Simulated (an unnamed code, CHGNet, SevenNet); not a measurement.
# Lattice parameter c of chalcopyrite AgInS2 at several levels of theory

No measured value is used here.

| level (code) | value (Å) |
|---|---|
| CHGNet 0.3.0 | 11.610 |
| CHGNet-r²SCAN | 11.284 |
| SevenNet-0 | 11.493 |
| PBE-D3(BJ) (unnamed code) | (withheld) |
| r²SCAN+rVV10 (unnamed code) | 11.266 |

Task: Fill in the missing entries.

Result: 
- PBE-D3(BJ) (unnamed code), value (Å): 11.325

CHGNet 0.3.0, CHGNet-r²SCAN, SevenNet-0, PBE-D3(BJ): the relaxation could not lower the start's symmetry, so the cell can be a saddle point above a distorted one. Cutoffs differ between the levels. The unnamed code's density-functional and Hartree–Fock values are scalar-relativistic unless marked +SOC, with PAW data made under PBE.

Machine-learned potentials (CHGNet 0.3.0, CHGNet-r²SCAN, SevenNet-0) are trained on DFT data: a solid inside that data is no test of them.
